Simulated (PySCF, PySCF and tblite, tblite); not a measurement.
# C₅H₁₂: telling isomers apart by computed NMR, part 3 of 4

PySCF and tblite. Atoms count from 0.

## 16. Averages, isomer B: properties at CAM-B3LYP/pcSseg-1 in chloroform

Job settings and geometry (Å):

```
{"job": {"study": "conf", "smiles": "CCCCC", "search": {"seed": 197, "n_embed": 90, "ff_keep": 18, "window": 2.5, "nmax": 6, "temps": [250, 298.15, 350], "t_ref": 298.15, "order": 0.002}, "level": {"nmr": {"xc": "CAM-B3LYP", "basis": "pcSseg-1", "solvent": "chloroform"}, "sp": {"xc": "PBE0", "basis": "def2-TZVP", "solvent": "chloroform"}}, "kind": "conf"}, "charge": 0, "multiplicity": 1}
C     -2.355172    -0.539783     0.095780
C     -0.864365    -0.608320    -0.212988
C     -0.180449     0.736583     0.023677
C      1.292732     0.751810    -0.384917
C      2.170001    -0.135750     0.490459
H     -2.844298     0.193647    -0.542045
H     -2.515943    -0.251237     1.132464
H     -2.827145    -1.505916    -0.068669
H     -0.723422    -0.905244    -1.255042
H     -0.405385    -1.371937     0.416897
H     -0.263584     1.001920     1.080411
H     -0.709550     1.501994    -0.550160
H      1.380132     0.433098    -1.426301
H      1.659573     1.779353    -0.322850
H      1.901229    -1.182807     0.378322
H      2.062964     0.137878     1.538084
H      3.215685    -0.023261     0.212437
```

The log of the run:

```text
conformer  sym    E(xTB)   E(DFT)   G(298.15 K)  weight  dipole/D
    1     C1      0.568    0.601    0.000   0.4820    0.080
    2     C2v     0.000    0.000    0.078   0.4223    0.102
    3     C2      1.165    0.966    1.004   0.0885    0.067
    4     C1      2.430    2.863    2.487   0.0072    0.159

mean shielding (ppm) by class
class atoms           250 K   298.15 K      350 K
  0 C  0,4          168.929    169.025    169.096
  1 C  1,3          157.902     158.13    158.306
  2 C  2            145.946    146.147    146.317
  3 H  5,6,7         30.724     30.727     30.729
  4 H  8,9,12        30.403     30.399     30.396
  5 H  10,11         30.518     30.509     30.502
```

The search (ETKDG and KDG, MMFF94s, GFN2-xTB) embedded 90 structures, kept 4 distinct ones after the force field and 4 after xTB; 4 were carried on (window 2.5 kcal/mol at the search's own energies). Energies: PBE0/def2-TZVP in chloroform with D3(BJ).

The conformers at 298 K:

```csv
no.,group,mirror pair,ΔE xTB,ΔE DFT,ΔG,weight (%),μ (D),C0–C1–C2–C3 (°),C1–C2–C3–C4 (°),"A, B, C (GHz)"
1,C1,yes,0.57,0.60,0.00,48.2,0.08,-175,-67,"11.89, 2.31, 2.14"
2,C2v,no,0.00,0.00,0.08,42.2,0.10,180,-180,"17.02, 1.97, 1.87"
3,C2,yes,1.17,0.97,1.00,8.8,0.07,63,63,"7.99, 2.87, 2.66"
4,C1,yes,2.43,2.86,2.49,0.7,0.16,-66,98,"7.47, 3.15, 2.52"
```

Energies in kcal/mol. ΔG holds xTB vibrations and rotation, symmetry numbers and mirror pairs.

Weights (%) by temperature:

```csv
no.,250 K,298 K,350 K
1,44.8,48.2,50.3
2,47.7,42.2,38.0
3,7.1,8.8,10.3
4,0.3,0.7,1.4
```

How the weights hang on the way they are made:

```csv
scheme,1,2,3,4,mean μ (D)
DFT free energy,48,42,9,1,0.09
"DFT energy, symmetry counted",50,35,14,1,0.09
DFT energy alone,23,64,12,1,0.09
"xTB energy, symmetry counted",53,35,10,2,0.09
xTB free energy,50,42,6,1,0.09
lowest conformer only,100,0,0,0,0.08
equal weights,25,25,25,25,0.10
conformers found from three starts alone,53,47,0,0,0.09
```

Shifts against references run at the same level (13C TMS 185.7, 1H TMS 31.76 ppm of shielding), by class of atoms, at 298 K:

```csv
atoms,environment,no. 1,no. 2,no. 3,average
C2,sp3 CH2,38.9,41.3,35.8,39.6
"C1, C3",sp3 CH2,27.0,29.6,21.5,27.6
"C0, C4",methyl carbon,16.6,17.5,13.6,16.7
"H8, H9, H12, H13",hydrogen on an sp3 CH2,1.38,1.33,1.46,1.36
"H10, H11",hydrogen on an sp3 CH2,1.29,1.17,1.43,1.25
"H5, H6, H7 and 3 more",hydrogen on a methyl carbon,1.03,1.06,0.95,1.04
```

Effective distances for nuclear Overhauser effects, ⟨r⁻⁶⟩^(−1/6) over all pairs of two classes (Å): H8···H10 2.63; H5···H8 2.84; H5···H10 2.97.

## 17. GFN2-xTB relaxation, isomer C, conformer 1

Job settings and geometry (Å):

```
{"job": {"xc": "GFN2-xTB", "basis": "xTB", "kind": "relax"}, "charge": 0, "multiplicity": 1}
C      1.961200    -0.560500    -0.426100
C      0.954800     0.384400     0.237400
C     -0.471200     0.222900    -0.268900
C     -1.059900    -1.152000     0.007400
C     -1.376000     1.298600     0.359200
H      2.964500    -0.329800    -0.092700
H      1.751700    -1.600200    -0.179100
H      1.928500    -0.442900    -1.509500
H      0.994100     0.212200     1.332400
H      1.290400     1.409400     0.080300
H     -0.483700     0.377300    -1.360700
H     -0.512500    -1.943100    -0.516400
H     -1.030700    -1.387700     1.096400
H     -2.099200    -1.220100    -0.312300
H     -1.421800     1.206200     1.443500
H     -1.002100     2.303900     0.132500
H     -2.395400     1.233500    -0.033300
```

The log of the run:

```text
step      E/eV     max force
  0    -457.95036    0.954
  1    -457.97608    0.206
  2    -457.97857    0.111
  3    -457.98051    0.097
  4    -457.98179    0.098
  5    -457.98273    0.079
  6    -457.98327    0.090
  7    -457.98370    0.076
  8    -457.98398    0.040
  9    -457.98398    0.040
 10    -457.98409    0.030
 11    -457.98426    0.033
 12    -457.98435    0.036
 13    -457.98451    0.026
 14    -457.98461    0.031
 15    -457.98471    0.030
 16    -457.98479    0.025
 17    -457.98486    0.019
 18    -457.98491    0.013
 19    -457.98494    0.009
 20    -457.98495    0.009
 21    -457.98496    0.007
 22    -457.98497    0.006
 23    -457.98498    0.006
 24    -457.98499    0.007
 25    -457.98500    0.007
 26    -457.98501    0.009
 27    -457.98502    0.009
 28    -457.98503    0.010
 29    -457.98505    0.011
 30    -457.98507    0.009
 31    -457.98508    0.008
 32    -457.98509    0.010
 33    -457.98511    0.012
 34    -457.98512    0.010
 35    -457.98513    0.010
 36    -457.98514    0.010
 37    -457.98516    0.011
 38    -457.98518    0.015
 39    -457.98521    0.015
 40    -457.98523    0.012
 41    -457.98525    0.011
 42    -457.98527    0.012
 43    -457.98529    0.014
 44    -457.98531    0.010
 45    -457.98533    0.010
 46    -457.98534    0.010
 47    -457.98535    0.010
 48    -457.98536    0.010
 49    -457.98538    0.009
 50    -457.98539    0.008
 51    -457.98540    0.010
 52    -457.98541    0.012
 53    -457.98543    0.011
 54    -457.98544    0.010
 55    -457.98545    0.010
 56    -457.98546    0.010
 57    -457.98548    0.011
 58    -457.98549    0.011
 59    -457.98550    0.008
 60    -457.98551    0.009
 61    -457.98552    0.010
 62    -457.98553    0.007
 63    -457.98553    0.005
 64    -457.98553    0.004
 65    -457.98554    0.005
 66    -457.98554    0.006
 67    -457.98555    0.007
 68    -457.98555    0.006
 69    -457.98555    0.007
 70    -457.98556    0.007
 71    -457.98557    0.007
 72    -457.98558    0.007
 73    -457.98558    0.005
 74    -457.98559    0.005
 75    -457.98559    0.005
 76    -457.98559    0.003
```

Gain 0.035 eV; displacement 0.05 Å root mean square.

**GFN2-xTB relaxation, isomer C, conformer 2**

Job settings and geometry (Å):

```
{"job": {"xc": "GFN2-xTB", "basis": "xTB", "kind": "relax"}, "charge": 0, "multiplicity": 1}
C      1.653500     0.819600    -0.044900
C      0.700900     0.064400    -0.978200
C     -0.603200    -0.415500    -0.325000
C     -0.383000    -1.395900     0.803700
C     -1.479800     0.753500     0.152800
H      1.952000     0.209900     0.804400
H      2.549200     1.115700    -0.594200
H      1.187700     1.742300     0.339600
H      0.479000     0.693500    -1.830100
H      1.236200    -0.813400    -1.360800
H     -1.177200    -0.940800    -1.112700
H      0.243100    -2.240200     0.485000
H      0.094400    -0.927800     1.683200
H     -1.331000    -1.821400     1.152800
H     -1.642000     1.484200    -0.661500
H     -2.463800     0.397200     0.483000
H     -1.023100     1.286600     0.993000
```

The log of the run:

```text
step      E/eV     max force
  0    -457.91595    0.960
  1    -457.94490    0.204
  2    -457.94802    0.098
  3    -457.94978    0.090
  4    -457.95101    0.083
  5    -457.95212    0.074
  6    -457.95269    0.061
  7    -457.95305    0.054
  8    -457.95327    0.032
  9    -457.95327    0.032
 10    -457.95335    0.024
 11    -457.95348    0.029
 12    -457.95356    0.033
 13    -457.95370    0.027
 14    -457.95379    0.027
 15    -457.95390    0.026
 16    -457.95402    0.035
 17    -457.95415    0.035
 18    -457.95423    0.018
 19    -457.95427    0.014
 20    -457.95430    0.012
 21    -457.95433    0.017
 22    -457.95435    0.014
 23    -457.95438    0.009
 24    -457.95439    0.009
 25    -457.95440    0.010
 26    -457.95442    0.009
 27    -457.95443    0.007
 28    -457.95443    0.006
 29    -457.95444    0.005
 30    -457.95444    0.004
 31    -457.95444    0.003
```

Relaxing gained 0.038 eV and moved the atoms by 0.02 Å on average (rms).

## 18. Shieldings, isomer C, conformer 1: CAM-B3LYP/pcSseg-1 in chloroform

Job settings and geometry (Å):

```
{"job": {"xc": "CAM-B3LYP", "basis": "pcSseg-1", "solvent": "chloroform", "kind": "nmr", "pop": false}, "charge": 0, "multiplicity": 1}
C      1.956836    -0.540926    -0.446720
C      0.951622     0.360714     0.260700
C     -0.480039     0.218124    -0.267601
C     -1.063391    -1.158553     0.041817
C     -1.367174     1.305535     0.336484
H      2.963904    -0.330325    -0.093022
H      1.746296    -1.590259    -0.257458
H      1.929396    -0.372095    -1.521398
H      0.960283     0.143740     1.331519
H      1.265500     1.399794     0.132973
H     -0.460751     0.351702    -1.355516
H     -0.496894    -1.944815    -0.449719
H     -1.051908    -1.342018     1.114484
H     -2.093089    -1.218895    -0.304168
H     -1.405953     1.203328     1.419178
H     -0.980672     2.294425     0.099391
H     -2.380964     1.232553    -0.050854
```

The log of the run:

```text
coarse grid: 12872 points
cycle   1  E = -197.5425181065  dE =  3.791e-01  |g| = 3.245e-01  |ddm| = 3.278e+00
cycle   2  E = -197.5539705761  dE = -1.145e-02  |g| = 2.647e-01  |ddm| = 4.593e-01
cycle   3  E = -197.5715904254  dE = -1.762e-02  |g| = 1.945e-02  |ddm| = 2.086e-01
cycle   4  E = -197.5716844334  dE = -9.401e-05  |g| = 8.805e-03  |ddm| = 2.506e-02
cycle   5  E = -197.5717018493  dE = -1.742e-05  |g| = 1.490e-03  |ddm| = 7.102e-03
cycle   6  E = -197.5717023785  dE = -5.292e-07  |g| = 1.589e-04  |ddm| = 1.310e-03
final grid: 120504 points
cycle   7  E = -197.6167019218  dE = -3.410e-05  |g| = 4.645e-03  |ddm| = 1.764e-02
cycle   8  E = -197.6167031959  dE = -1.274e-06  |g| = 4.131e-03  |ddm| = 7.097e-03
cycle   9  E = -197.6167074725  dE = -4.277e-06  |g| = 1.614e-04  |ddm| = 3.147e-03
cycle  10  E = -197.6167074773  dE = -4.743e-09  |g| = 1.123e-04  |ddm| = 2.987e-04
cycle  11  E = -197.6167074802  dE = -2.932e-09  |g| = 1.258e-05  |ddm| = 8.795e-05
cycle  12  E = -197.6167074803  dE = -4.570e-11  |g| = 2.027e-06  |ddm| = 2.099e-05
converged SCF energy = -197.6167074803

GIAO shielding tensors (ppm)
atom      isotropic    diamagn.    paramagn.     s11        s22        s33       span
  0 C      170.525     245.728     -75.203    156.688    169.129    185.756     29.069
  1 C      148.952     247.575     -98.623    136.818    140.242    169.797     32.979
  2 C      150.303     245.248     -94.945    138.597    152.599    159.712     21.115
  3 C      163.145     247.621     -84.476    146.432    157.350    185.654     39.222
  4 C      158.290     246.497     -88.208    137.126    151.101    186.643     49.517
  5 H       30.596      28.603       1.993     25.926     27.891     37.969     12.043
  6 H       30.545      30.705      -0.160     25.736     30.178     35.721      9.985
  7 H       31.002      30.322       0.680     26.856     28.984     37.165     10.310
  8 H       30.868      32.611      -1.743     27.096     30.536     34.973      7.877
  9 H       30.301      32.341      -2.041     24.946     30.600     35.355     10.409
 10 H       30.537      33.145      -2.608     27.382     28.921     35.307      7.925
 11 H       30.313      31.564      -1.251     25.205     29.634     36.100     10.895
 12 H       31.369      31.526      -0.158     28.316     28.962     36.829      8.513
 13 H       30.760      30.705       0.055     26.552     28.449     37.279     10.727
 14 H       31.004      30.859       0.144     27.886     29.049     36.075      8.189
 15 H       30.662      30.508       0.154     26.381     28.458     37.148     10.767
 16 H       30.656      30.103       0.553     26.355     28.287     37.327     10.972
```

Run time: 14 s. Hardware: 1 thread of Arm Neoverse V2, shared host.

Key values: HOMO -10.13 eV, LUMO 2.49 eV; dipole 0.09 D.

## 19. Single-point energy, isomer C, conformer 1: PBE0/def2-TZVP in chloroform

The job, as its differences from that of step 18:

```diff
@@ -1,2 +1,2 @@
-{"job": {"xc": "CAM-B3LYP", "basis": "pcSseg-1", "solvent": "chloroform", "kind": "nmr", "pop": false}, "charge": 0, "multiplicity": 1}
+{"job": {"xc": "PBE0", "basis": "def2-TZVP", "solvent": "chloroform", "kind": "sp"}, "charge": 0, "multiplicity": 1}
 C      1.956836    -0.540926    -0.446720
```

The log of the run:

```text
coarse grid: 12872 points
cycle   1  E = -197.5419274966  dE =  2.021e-01  |g| = 4.489e-01  |ddm| = 2.628e+00
cycle   2  E = -197.5295519030  dE =  1.238e-02  |g| = 5.065e-01  |ddm| = 7.495e-01
cycle   3  E = -197.5964452174  dE = -6.689e-02  |g| = 2.962e-02  |ddm| = 4.242e-01
cycle   4  E = -197.5965558932  dE = -1.107e-04  |g| = 2.055e-02  |ddm| = 3.355e-02
cycle   5  E = -197.5966529492  dE = -9.706e-05  |g| = 2.654e-03  |ddm| = 1.358e-02
cycle   6  E = -197.5966545362  dE = -1.587e-06  |g| = 3.334e-04  |ddm| = 2.015e-03
final grid: 120504 points
cycle   7  E = -197.5853882025  dE = -9.952e-05  |g| = 9.393e-03  |ddm| = 8.572e-02
cycle   8  E = -197.5853818043  dE =  6.398e-06  |g| = 1.056e-02  |ddm| = 1.629e-02
cycle   9  E = -197.5854103058  dE = -2.850e-05  |g| = 5.541e-04  |ddm| = 8.039e-03
cycle  10  E = -197.5854103631  dE = -5.732e-08  |g| = 2.812e-04  |ddm| = 6.822e-04
cycle  11  E = -197.5854103811  dE = -1.797e-08  |g| = 4.394e-05  |ddm| = 2.013e-04
cycle  12  E = -197.5854103815  dE = -4.306e-10  |g| = 5.698e-06  |ddm| = 4.562e-05
converged SCF energy = -197.5854103815
```

It took 11 s on 1 thread of Arm Neoverse V2, shared host.

This run: HOMO -8.66 eV, LUMO 1.35 eV; dipole 0.10 D.

## 20. Shieldings, isomer C, conformer 2: CAM-B3LYP/pcSseg-1 in chloroform

Job settings and geometry (Å):

```
{"job": {"xc": "CAM-B3LYP", "basis": "pcSseg-1", "solvent": "chloroform", "kind": "nmr", "pop": false}, "charge": 0, "multiplicity": 1}
C      1.635736     0.819232    -0.038112
C      0.700111     0.057693    -0.970465
C     -0.614599    -0.412537    -0.331319
C     -0.376324    -1.397631     0.811060
C     -1.469553     0.758554     0.148017
H      1.932679     0.203188     0.806355
H      2.535665     1.108826    -0.576761
H      1.163504     1.722815     0.337884
H      0.458516     0.696281    -1.824050
H      1.227022    -0.818235    -1.357659
H     -1.173933    -0.937628    -1.115836
H      0.258308    -2.218692     0.484718
H      0.099872    -0.905013     1.654929
H     -1.322508    -1.811287     1.153340
H     -1.620200     1.478169    -0.653751
H     -2.443772     0.402570     0.476161
H     -0.997522     1.265725     0.985578
```

The log of the run:

```text
coarse grid: 12872 points
cycle   1  E = -197.5413874577  dE =  3.802e-01  |g| = 3.264e-01  |ddm| = 3.274e+00
cycle   2  E = -197.5521515194  dE = -1.076e-02  |g| = 2.721e-01  |ddm| = 4.621e-01
cycle   3  E = -197.5706509913  dE = -1.850e-02  |g| = 2.127e-02  |ddm| = 2.147e-01
cycle   4  E = -197.5707621244  dE = -1.111e-04  |g| = 8.408e-03  |ddm| = 2.564e-02
cycle   5  E = -197.5707772407  dE = -1.512e-05  |g| = 2.061e-03  |ddm| = 7.291e-03
cycle   6  E = -197.5707782283  dE = -9.876e-07  |g| = 1.874e-04  |ddm| = 1.673e-03
final grid: 120504 points
cycle   7  E = -197.6154322757  dE = -3.354e-05  |g| = 4.608e-03  |ddm| = 1.606e-02
cycle   8  E = -197.6154333538  dE = -1.078e-06  |g| = 4.174e-03  |ddm| = 6.880e-03
cycle   9  E = -197.6154376856  dE = -4.332e-06  |g| = 1.620e-04  |ddm| = 3.150e-03
cycle  10  E = -197.6154376911  dE = -5.506e-09  |g| = 9.300e-05  |ddm| = 2.617e-04
cycle  11  E = -197.6154376930  dE = -1.932e-09  |g| = 1.983e-05  |ddm| = 7.972e-05
cycle  12  E = -197.6154376931  dE = -9.913e-11  |g| = 2.226e-06  |ddm| = 2.137e-05
converged SCF energy = -197.6154376931

GIAO shielding tensors (ppm)
atom      isotropic    diamagn.    paramagn.     s11        s22        s33       span
  0 C      178.032     246.912     -68.880    173.041    175.463    185.593     12.551
  1 C      151.746     246.473     -94.727    138.435    147.911    168.893     30.458
  2 C      154.135     244.631     -90.496    148.937    153.562    159.906     10.969
  3 C      163.576     247.298     -83.722    144.497    158.943    187.287     42.791
  4 C      163.604     247.292     -83.689    144.559    158.962    187.290     42.730
  5 H       30.860      31.093      -0.234     25.765     30.494     36.320     10.555
  6 H       30.878      28.927       1.951     26.253     28.033     38.349     12.096
  7 H       30.858      31.088      -0.230     25.763     30.488     36.323     10.560
  8 H       30.289      31.645      -1.356     25.723     29.025     36.118     10.394
  9 H       30.289      31.647      -1.358     25.722     29.028     36.118     10.397
 10 H       29.979      32.052      -2.073     26.639     27.389     35.910      9.271
 11 H       30.893      30.817       0.077     26.578     28.340     37.762     11.185
 12 H       30.755      31.637      -0.881     27.005     30.154     35.107      8.101
 13 H       30.700      30.287       0.413     26.444     28.459     37.196     10.752
 14 H       30.893      30.811       0.083     26.580     28.331     37.769     11.190
 15 H       30.703      30.287       0.416     26.444     28.469     37.197     10.753
 16 H       30.753      31.636      -0.884     26.991     30.168     35.100      8.109
```

Wall time 15 s (1 thread of Arm Neoverse V2, shared host).

This run: HOMO -10.12 eV, LUMO 2.38 eV; dipole 0.10 D.

## 21. Single-point energy, isomer C, conformer 2: PBE0/def2-TZVP in chloroform

The job, as its differences from that of step 20:

```diff
@@ -1,2 +1,2 @@
-{"job": {"xc": "CAM-B3LYP", "basis": "pcSseg-1", "solvent": "chloroform", "kind": "nmr", "pop": false}, "charge": 0, "multiplicity": 1}
+{"job": {"xc": "PBE0", "basis": "def2-TZVP", "solvent": "chloroform", "kind": "sp"}, "charge": 0, "multiplicity": 1}
 C      1.635736     0.819232    -0.038112
```

The log of the run:

```text
coarse grid: 12872 points
cycle   1  E = -197.5406657208  dE =  2.032e-01  |g| = 4.515e-01  |ddm| = 2.646e+00
cycle   2  E = -197.5252914652  dE =  1.537e-02  |g| = 5.204e-01  |ddm| = 7.541e-01
cycle   3  E = -197.5954748379  dE = -7.018e-02  |g| = 3.364e-02  |ddm| = 4.283e-01
cycle   4  E = -197.5956619807  dE = -1.871e-04  |g| = 1.857e-02  |ddm| = 3.719e-02
cycle   5  E = -197.5957380693  dE = -7.609e-05  |g| = 4.130e-03  |ddm| = 1.303e-02
cycle   6  E = -197.5957420368  dE = -3.968e-06  |g| = 3.792e-04  |ddm| = 2.975e-03
final grid: 120504 points
cycle   7  E = -197.5840031760  dE = -9.668e-05  |g| = 9.264e-03  |ddm| = 9.503e-02
cycle   8  E = -197.5839963987  dE =  6.777e-06  |g| = 1.051e-02  |ddm| = 1.656e-02
cycle   9  E = -197.5840243788  dE = -2.798e-05  |g| = 6.080e-04  |ddm| = 7.890e-03
cycle  10  E = -197.5840244567  dE = -7.788e-08  |g| = 2.401e-04  |ddm| = 8.438e-04
cycle  11  E = -197.5840244690  dE = -1.230e-08  |g| = 6.637e-05  |ddm| = 1.994e-04
cycle  12  E = -197.5840244700  dE = -1.016e-09  |g| = 6.775e-06  |ddm| = 5.706e-05
cycle  13  E = -197.5840244700  dE = -1.285e-11  |g| = 1.716e-06  |ddm| = 1.083e-05
converged SCF energy = -197.5840244700
```

Run time: 13 s. Hardware: 1 thread of Arm Neoverse V2, shared host.

Key values: HOMO -8.66 eV, LUMO 1.24 eV; dipole 0.17 D.

(Part 3 of 4 ends here.)
